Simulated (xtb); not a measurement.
The xtb input:
```
$ xtb mol.xyz --gfn 1 --chrg 2 --uhf 1 --json

# file mol.xyz
8

C      1.53299942     0.71450865    -0.07982546
C      0.06095953     0.70378944    -0.22714829
S     -0.80517238    -0.73669354     0.18351772
H     -2.02845725    -0.24935278    -0.03240556
H     -0.41201640     1.36171374    -0.93464300
H      1.87938030     1.72772034     0.12702719
H      1.83695475     0.06093026     0.73566701
H      2.04314293     0.37629641    -0.99008672
```

What are the computed Mulliken partial charges in atom order (GFN1-xTB (xtb))?

C1 0.01, C2 0.29, S3 0.29, H4 0.38, H5 0.24, H6 0.29, H7 0.23, H8 0.28

Predict the total energy from GFN1-xTB.

-9.2346 Eh
